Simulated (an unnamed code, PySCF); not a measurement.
Process, species as SMILES: C1CCCSCC1 + 7 [H][H] (H2) -> 6 C (CH4) + S (H2S)
Each molecule is optimised on its own at B3LYP-D3(BJ)/def2-TZVP (unnamed code), one conformer each, not searched for the lowest. Frequencies are from the unnamed code or PySCF.

Wanted: energy of full hydrogenation (enthalpy at 298 K, with B3LYP-D3(BJ) rigid-rotor harmonic-oscillator terms), in kcal/mol. Cores are frozen in the correlated levels unless marked. No spin-orbit coupling. No relativistic terms. Basis-set limits of correlation are two-point, X^-3; Hartree-Fock from the larger set. [CCSD(T)-MP2]/basis is that difference in the basis named.

From measured enthalpies of formation at 298 K: -96.1 kcal/mol (C1CCCSCC1 -15.7, CRC Handbook; [H][H] (H2) 0.0, ATcT 1.112; C (CH4) -17.8, ATcT 1.112; S (H2S) -4.9, G2/97 table). It holds spin-orbit effects, and any other conformers, which the calculations lack, and core correlation, which the frozen-core levels lack. This is an older compilation, not checked against later work.

```json
[
 {"level": "BLYP/def2-TZVPD", "program": "unnamed code", "energy of full hydrogenation (kcal/mol)": "-111.9", "error against measurement": "-15.8"},
 {"level": "PBE0/def2-SVP", "program": "unnamed code", "energy of full hydrogenation (kcal/mol)": "-106.0", "error against measurement": "-9.9"},
 {"level": "PBE0-D4/def2-TZVPD", "program": "unnamed code + dftd4", "energy of full hydrogenation (kcal/mol)": "-97.6", "error against measurement": "-1.5"},
 {"level": "MP2/cc-pV(T+d)Z", "program": "unnamed code", "energy of full hydrogenation (kcal/mol)": "-92.6", "error against measurement": "3.5"},
 {"level": "CCSD/6-31G*", "program": "unnamed code", "energy of full hydrogenation (kcal/mol)": "-85.6", "error against measurement": "10.5"},
 {"level": "CCSD(T)/6-31G", "program": "unnamed code", "energy of full hydrogenation (kcal/mol)": "-84.2", "error against measurement": "11.9"},
 {"level": "RI-MP2/CBS(aug-cc-pV(T+d)Z,aug-cc-pV(Q+d)Z)+[CCSD(T)-MP2]/aug-cc-pV(T+d)Z", "program": "unnamed code", "energy of full hydrogenation (kcal/mol)": "-96.1", "error against measurement": "0.0"}
]
```
